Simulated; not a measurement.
Molecular dynamics of H$_{6}$N, charge +1

Input file:

```yaml
crystal:
  periodic: [false, false, false]
  atoms:
    - { symbol: "N", position_ang: [0.046363, -0.017143, -0.83138] }
    - { symbol: H, position_ang: [-0.935419, 0.084767, -1.090493] }
    - { symbol: H, position_ang: [0.302609, -1.025342, -1.136534] }
    - { symbol: H, position_ang: [0.18184, 0.108316, 0.198811] }
    - { symbol: H, position_ang: [0.665633, 0.67522, -1.237625] }
    - { symbol: H, position_ang: [-0.559551, 0.03226, 2.302427] }
    - { symbol: H, position_ang: [0.128294, 0.059059, 1.976324] }
total_charge: 1
basis:
  gaussian: { orbitals: cc-pVDZ }
hamiltonian:
  xc: pbe0
  dispersion: d4
md:
  timestep: 1.0
  n_steps: 400
  ensemble: nvt_langevin
  temperature: 400.0
  initial_velocities: maxwell_boltzmann
  seed: 44897
  friction: 0.05
  masses: [{ species: H, mass: 2.014 }]
```

Run as:

```bash
$ dft run input.yaml --threads 1 --pin off --max-ram 2048MiB --backend cpu --events-out ev --progress --plain --runs-dir out
```

It goes on from the last frame of an earlier run, with new velocities.

Output, in part (step lines, the closing report, with atoms numbered from 0):

```
md step     0: t =     0.00 fs  T =   342.9 K  F+E_penalty+E_count = -1578.13151264 eV  E_kin = 0.310224 eV  (19 SCF iters)
md step     1: t =     1.00 fs  T =   308.0 K  F+E_penalty+E_count = -1578.11076245 eV  E_kin = 0.278662 eV  (19 SCF iters)
md step     2: t =     2.00 fs  T =   269.6 K  F+E_penalty+E_count = -1578.10512941 eV  E_kin = 0.243922 eV  (19 SCF iters)
md step     3: t =     3.00 fs  T =   341.3 K  F+E_penalty+E_count = -1578.11432402 eV  E_kin = 0.308777 eV  (19 SCF iters)
md step     4: t =     4.00 fs  T =   329.3 K  F+E_penalty+E_count = -1578.11006319 eV  E_kin = 0.297970 eV  (19 SCF iters)
md step     5: t =     5.00 fs  T =   364.6 K  F+E_penalty+E_count = -1578.09970581 eV  E_kin = 0.329881 eV  (19 SCF iters)
md step     6: t =     6.00 fs  T =   393.5 K  F+E_penalty+E_count = -1578.10292747 eV  E_kin = 0.356082 eV  (19 SCF iters)
md step     7: t =     7.00 fs  T =   357.7 K  F+E_penalty+E_count = -1578.12115257 eV  E_kin = 0.323633 eV  (19 SCF iters)
[... lines left out ...]
md step   397: t =   397.00 fs  T =   310.1 K  F+E_penalty+E_count = -1578.03370890 eV  E_kin = 0.280625 eV  (19 SCF iters)
md step   398: t =   398.00 fs  T =   396.2 K  F+E_penalty+E_count = -1578.01250140 eV  E_kin = 0.358517 eV  (19 SCF iters)
md step   399: t =   399.00 fs  T =   480.1 K  F+E_penalty+E_count = -1578.01387311 eV  E_kin = 0.434416 eV  (18 SCF iters)
md step   400: t =   400.00 fs  T =   489.7 K  F+E_penalty+E_count = -1578.01882873 eV  E_kin = 0.443055 eV  (20 SCF iters)
Total energy: -1578.01885247 eV, -57.9911232088 hartree
Atom 0 at    -0.085063    -0.120144    -0.988363 Å, force    -1.395857    -2.157724     2.637569 eV/Å
Atom 1 at    -0.920982     0.410403    -1.245376 Å, force     0.109595     0.443563    -0.093387 eV/Å
Atom 2 at    -0.426375    -0.992321    -0.446848 Å, force     0.455935     1.270266    -1.174166 eV/Å
Atom 3 at     0.531360     0.323774    -0.310669 Å, force     0.124393     0.835082     0.073259 eV/Å
Atom 4 at     0.450912    -0.423923    -1.767751 Å, force     0.707699    -0.391090    -1.440956 eV/Å
Atom 5 at     1.215743     0.916068     4.807981 Å, force     0.918926    -0.059207     0.609176 eV/Å
Atom 6 at     0.609365     0.953056     4.397178 Å, force    -0.920692     0.059110    -0.611496 eV/Å
Dipole moment:    -0.150109    -0.207030    -0.802949 e Å
```

The steps, from the saved trajectory:

```tsv
time (fs)	T (K)	potential energy less start (eV)
0.0	343	0.000
13.0	207	-0.041
26.0	314	-0.040
39.0	500	0.014
52.0	337	0.036
65.0	370	0.034
78.0	264	-0.076
91.0	338	0.011
104.0	392	0.019
117.0	282	0.165
130.0	161	0.026
143.0	219	0.037
156.0	229	0.069
169.0	287	0.004
182.0	464	0.052
195.0	545	0.040
208.0	468	0.146
221.0	388	0.130
234.0	380	0.013
247.0	402	0.136
260.0	494	0.257
273.0	485	0.248
286.0	299	0.266
299.0	339	0.129
312.0	639	0.074
325.0	423	0.263
338.0	541	0.380
351.0	787	0.064
364.0	336	0.059
377.0	361	0.019
390.0	380	-0.002
```

The run went to its last step. A run of 0.4 ps of so small a system gives no equilibrium averages. Limits of this set-up: the dipole of an ion depends on the origin.

The same pairs are bonded in the first frame and the last. Pairs count as bonded within 1.25 times the sum of covalent radii (0.12 Å more for H–H).

Last frame:

```xyz
7
Properties=species:S:1:pos:R:3
N -0.085 -0.120 -0.988
H -0.921 0.410 -1.245
H -0.426 -0.992 -0.447
H 0.531 0.324 -0.311
H 0.451 -0.424 -1.768
H 1.216 0.916 4.808
H 0.609 0.953 4.397
```

Time of the run: 3.7 min on 1 thread of Arm Neoverse V1 (shared host), peak memory 0.09 GiB.
